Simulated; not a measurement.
fcc Ca, treated with HSE06 (PAW).

Numerical settings: plane-wave cutoff 520 eV, 10×10×10 k mesh, Fermi–Dirac smearing of a width set by the program, scalar-relativistic PAW data made under PBE.

Computed at the level's own relaxed cell.

Hill averages of the elastic tensor: K = 17.3 GPa, G = 10.8 GPa. Volume 43.686 Å³/atom, mean atomic mass 40.078 u.

Work out the density, the sound velocities of a polycrystal and the elastic Debye temperature, and Pugh's ratio at this level.

ρ = 1.66054 × 40.078/43.686 = 1.523 g/cm³. v_l = √[(K + 4G/3)/ρ] = 4.562 km/s and v_t = √(G/ρ) = 2.663 km/s. The mean follows from 3/v_m³ = 1/v_l³ + 2/v_t³: v_m = 2.954 km/s. Θ_D = (ħ/k_B) v_m (6π²/V)^(1/3) = 76.38 K Å s/km × 2.954 × 1.1067 Å⁻¹ = 250 K, counting all atoms of the cell. K/G = 1.60, to be set beside Pugh's rough bound of 1.75 between brittle and ductile metals.

Note: hybrids on metals are sensitive to the k mesh.

The program is a code for electronic structure.
